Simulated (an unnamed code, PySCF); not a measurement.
Species: CHN (charge 0, triplet). 
Coordinates optimised at B3LYP-D3(BJ)/def2-TZVP (unnamed code):
```xyz
3

C      0.6912    -0.0186    -0.2910
N     -0.4197     0.0623     0.2877
H     -1.2095    -0.3247    -0.2675
```
Charge 0, spin multiplicity 3.

Total electronic energies in hartree. Cores are frozen in MP2, double hybrids, RPA and coupled cluster. Open shells: UHF or UKS. Spin-orbit coupling is left out. No relativistic terms. CBS(X,Y): correlation extrapolated as X^-3; Hartree-Fock from the larger set. The bracket is a focal-point correction in the basis named.

```csv
level,program,energy (Eh)
HF/6-31G*,unnamed code,-92.72191
HF/def2-SVPD,unnamed code,___
HF/def2-TZVPP,unnamed code,-92.76070
PBE0-D4/def2-TZVPD,unnamed code + dftd4,-93.16199
PBE0/def2-TZVPD,unnamed code,-93.16141
MN15-D3(BJ)/def2-TZVPD,PySCF + dftd3,-93.15763
B2GP-PLYP-D4/def2-TZVPD,unnamed code + dftd4,-93.17488
MP2/aug-cc-pVTZ,unnamed code,-93.03805
"MP2/CBS(def2-TZVPPD,def2-QZVPPD)",unnamed code,___
"CCSD/CBS(cc-pVTZ,cc-pVQZ)",unnamed code,___
CCSD(T)/6-31G,unnamed code,-92.85946
CCSD(T)/aug-cc-pVTZ,unnamed code,-93.08727
CCSD(T)/aug-cc-pVQZ,unnamed code,-93.10834
"RI-MP2/CBS(def2-TZVPP,def2-QZVPP)+[CCSD(T)-MP2]/def2-QZVPP",unnamed code,-93.1210
"CCSD(T)/CBS(aug-cc-pVTZ,aug-cc-pVQZ)",unnamed code,-93.1196
```

What belongs in the gaps?


- HF/def2-SVPD, energy (Eh): -92.65758
- MP2/CBS(def2-TZVPPD,def2-QZVPPD), energy (Eh): -93.0730
- CCSD/CBS(cc-pVTZ,cc-pVQZ), energy (Eh): -93.1010
